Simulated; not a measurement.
Saddle point of C3H6O2, singlet (C₃H₆O₂ (CCOC=O) → CH₂O₂ ([O][CH][OH]) + C₂H₄ (C=C); bonds formed: O1–H9; bonds broken: O4–C5, C8–H9), PBE0-D4/def2-TZVP structure:

```json
{"atom": "O1", "x (Å)": "-0.5914", "y (Å)": "-1.6414", "z (Å)": "-0.3091"}
{"atom": "C2", "x (Å)": "-0.2519", "y (Å)": "-1.0579", "z (Å)": "-1.3741"}
{"atom": "H3", "x (Å)": "-0.0731", "y (Å)": "-1.6913", "z (Å)": "-2.2630"}
{"atom": "O4", "x (Å)": "-0.0885", "y (Å)": "0.1736", "z (Å)": "-1.5023"}
{"atom": "C5", "x (Å)": "0.2306", "y (Å)": "1.1304", "z (Å)": "0.1822"}
{"atom": "H6", "x (Å)": "1.1945", "y (Å)": "1.4066", "z (Å)": "-0.2258"}
{"atom": "H7", "x (Å)": "-0.5763", "y (Å)": "1.8066", "z (Å)": "-0.0682"}
{"atom": "C8", "x (Å)": "0.1284", "y (Å)": "0.2815", "z (Å)": "1.2832"}
{"atom": "H9", "x (Å)": "-0.3008", "y (Å)": "-0.7769", "z (Å)": "0.5781"}
{"atom": "H10", "x (Å)": "1.0471", "y (Å)": "-0.0576", "z (Å)": "1.7509"}
{"atom": "H11", "x (Å)": "-0.7186", "y (Å)": "0.4263", "z (Å)": "1.9483"}
```

Energies are electronic, without zero-point energy. Barriers and step energies count from the start structure reached by relaxing down the imaginary mode; all methods use the PBE0-D4 structures, on which another method's saddle can fall below an end. Program: an electronic-structure code. Basis: def2-TZVPP, with def2-QZVPP for the basis limit. Cores are frozen in the correlated methods. B3LYP uses VWN-RPA correlation. Extrapolation: Hartree–Fock as exp(−7.88 √X), correlation as X^−2.97.

```json
{"method": "SPW92", "barrier (kJ/mol)": "?", "step energy (kJ/mol)": "91.1"}
{"method": "PBE-D4", "barrier (kJ/mol)": "180.9", "step energy (kJ/mol)": "62.9"}
{"method": "BLYP-D4", "barrier (kJ/mol)": "?", "step energy (kJ/mol)": "46.3"}
{"method": "r2SCAN-D4", "barrier (kJ/mol)": "195.6", "step energy (kJ/mol)": "67.9"}
{"method": "B97M-V", "barrier (kJ/mol)": "212.3", "step energy (kJ/mol)": "64.4"}
{"method": "PBE0-D4", "barrier (kJ/mol)": "211.9", "step energy (kJ/mol)": "71.7"}
{"method": "B3LYP-D4", "barrier (kJ/mol)": "205.1", "step energy (kJ/mol)": "55.0"}
{"method": "r2SCAN0-D4", "barrier (kJ/mol)": "219.4", "step energy (kJ/mol)": "73.2"}
{"method": "BHLYP-D4", "barrier (kJ/mol)": "238.6", "step energy (kJ/mol)": "64.2"}
{"method": "CAM-B3LYP-D4", "barrier (kJ/mol)": "220.4", "step energy (kJ/mol)": "64.8"}
{"method": "wB97X-V", "barrier (kJ/mol)": "229.9", "step energy (kJ/mol)": "73.4"}
{"method": "wB97M-V", "barrier (kJ/mol)": "222.1", "step energy (kJ/mol)": "62.1"}
{"method": "B2PLYP", "barrier (kJ/mol)": "213.9", "step energy (kJ/mol)": "56.4"}
{"method": "PBE-QIDH", "barrier (kJ/mol)": "230.3", "step energy (kJ/mol)": "75.7"}
{"method": "RPA on PBE", "barrier (kJ/mol)": "?", "step energy (kJ/mol)": "59.8"}
{"method": "HF", "barrier (kJ/mol)": "282.6", "step energy (kJ/mol)": "53.4"}
{"method": "MP2", "barrier (kJ/mol)": "227.0", "step energy (kJ/mol)": "63.6"}
{"method": "CCSD", "barrier (kJ/mol)": "244.8", "step energy (kJ/mol)": "60.0"}
{"method": "CCSD(T)", "barrier (kJ/mol)": "228.2", "step energy (kJ/mol)": "58.9"}
```

Question: Fill in the withheld barriers. (An estimate is asked for; the value comes from the calculation.)

Answer: The calculation gives: RPA on PBE 220.9; BLYP-D4 179.3; SPW92 174.9 kJ/mol. Each is the energy of the saddle less that of the start structure, by the same method.

For comparison, the barrier by CCSD(T) at an estimated basis limit (MP2 extrapolated from triple and quadruple zeta, plus CCSD(T) − MP2 in triple zeta) is 226.6 kJ/mol.

No T1 diagnostic of these runs exceeds 0.022.

Labels in which every atom is bracketed show which atoms are joined, not bond orders.

For scale, one of the runs: CCSD(T)/def2-TZVPP, 239 basis functions, launched by `dft run in.yaml --threads 4 --pin off --events-out ev --progress --plain --max-ram 9574MiB`. Time: 120 s of wall clock on 4 CPU threads of a Oxide Virtual Turin-like; the host was shared. Peak host memory: 5 GiB.
